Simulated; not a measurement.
Consider the hydrogenolysis of a C–O bond: `CC(Cl)/C=C/O` + H₂ → `C=CC(C)Cl` + H₂O.

Program: an electronic-structure code. Geometries: PBE0-D4/def2-TZVP. ΔE: electronic, gas phase. CCSD(T)/CBS adds triple-zeta CCSD(T) − MP2 to the extrapolated MP2 energy (def2 sets, frozen cores). This one scheme is used for every species. DFT in def2-TZVPP. B3LYP here is the variant with VWN-RPA as its local correlation; programs differ in this. Each species was taken in one conformer, which may not be the lowest.

```csv
level,ΔE (kJ/mol)
r2SCAN-D4,-71.2
ωB97M-V,-80.6
B2PLYP,-83.4
PBE,-70.4
B3LYP,-80.6
MP2/def2-TZVPP,-87.1
CCSD(T)/def2-TZVPP,-87.2
MP2/def2-QZVPP,-89.0
```

**Question.** What does CCSD(T)/CBS give? (Estimate.)

**Answer.** The calculation gave: -90.4 kJ/mol. The listed levels differ from it by 19.2, 9.8, 7.0, 20.0, 9.8, 3.3, 3.2, 1.4 kJ/mol.

Largest T1 diagnostic among the species: 0.011.

In def2-TZVPP, CCSD(T) changes the Hartree–Fock value by +10.8 kJ/mol (the triples alone add +4.6 kJ/mol) and MP2 changes it by +10.9 kJ/mol. The D4 term adds +3.3 kJ/mol with B3LYP and +1.9 kJ/mol with PBE0; it sums over pairs of atoms, weighted by their polarisabilities, and B3LYP, whose exchange is more repulsive, gets the larger term.

CCSD(T)/CBS has its own doubt, a few kJ/mol and more with outer-core shells, so smaller differences from it don't rank the levels.

Wall-clock times of runs on species here (2 to 13 atoms): B97M-V/def2-TZVPP single point (3 runs), 0.15 to 10 s each on 2 to 4 threads; MP2/def2-QZVPP single point (2 runs), 11 to 28 s each on 2 to 4 threads, plus one NVIDIA H100 GPU for one of the runs. They ran on AMD EPYC 7R13 or Arm Neoverse V1 (where recorded). Some hosts and some GPUs were shared, and the program was a development build.
